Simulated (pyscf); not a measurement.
PySCF, gas phase, ωB97X-D3(BJ)/def2-SVP geometries.

**Question.** Estimate by transition-state theory the rate constant of `[SiH3][NH][SiH3]` + `[H]` [doublet] → `[SiH2][NH][SiH3]` [doublet] + `[H][H]` (doublet surface; H–Si broken, H–H formed) at 298 K, with ωB97M-D3(BJ)/def2-TZVP energies (ideal gas, 1 atm, RRHO with modes under 100 cm⁻¹ raised to 100, one conformer, R ln 2 for rigid chiral ones; no tunnelling).

**Answer.** The electronic barrier is 4.3 kcal/mol and the thermal terms add +4.8, so ΔG‡ = 9.1 kcal/mol. With k_BT/h = 6.21e+12 s⁻¹ and RT = 0.592 kcal/mol, and a volume of 4.06e-20 cm³ per molecule at 1 atm, k = 5.3e-14 cm³ molecule⁻¹ s⁻¹. Wigner's tunnelling factor for 864i cm⁻¹ would be 1.73, likely too low at so high a frequency. A shift of 1 kcal/mol in the barrier changes k by a factor 5.4. This is the saddle that the search found; another between the same sides may lie lower. The angle at the transferred H is 178°.
